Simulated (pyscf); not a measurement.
# Routes from `[CH3][BH][OH]` + `[H][H]`

Candidate steps break at most two bonds and form at most two, but a saddle found can join other species than the candidate it was searched for, and so change more bonds (row 3). Each was searched with GFN2-xTB (tblite) first. Single points on ωB97X-D3(BJ)/def2-SVP structures (PySCF, gas phase). Energies: ωB97M-D3(BJ)/def2-TZVP, eV, from the separated reactants, singlet surface; ΔG‡ with ideal gas, 1 atm, RRHO with modes under 100 cm⁻¹ raised to 100, one conformer, R ln 2 for chiral ones without a mode under 150 cm⁻¹.

```json
[
 {"products": "H₂B–OH + CH₄", "type": "four-centre exchange (B–C, H–H broken, B–H, C–H formed)", "ΔE‡": "1.77", "ΔE": "-0.18", "ΔG‡ 298 K": "2.22", "ΔG‡ 900 K": "3.00", "ν‡ (cm⁻¹)": "1286i"},
 {"products": "H₂B–CH₃ + H₂O", "type": "four-centre exchange", "ΔE‡": "1.80", "ΔE": "+1.38", "ΔG‡ 298 K": "2.25", "ΔG‡ 900 K": "3.07", "ν‡ (cm⁻¹)": "1382i"},
 {"products": "CH₄ + H₂B–OH", "type": "multi-bond step (B–C, C–H, H–H broken, C–H, C–H, B–H formed)", "ΔE‡": "3.42", "ΔE": "-0.18", "ΔG‡ 298 K": "3.75", "ΔG‡ 900 K": "4.50", "ν‡ (cm⁻¹)": "1143i"}
]
```

Row 2: On the product side the descent ends in an adduct with a B–O contact, 0.51 eV under the separated species and 0.96 eV under the saddle at ωB97X-D3(BJ)/def2-TZVP. 

Plain bond fissions and candidates not yet searched are not listed, and one of them may be faster. Each barrier is that of the saddle found; lower ones may exist.
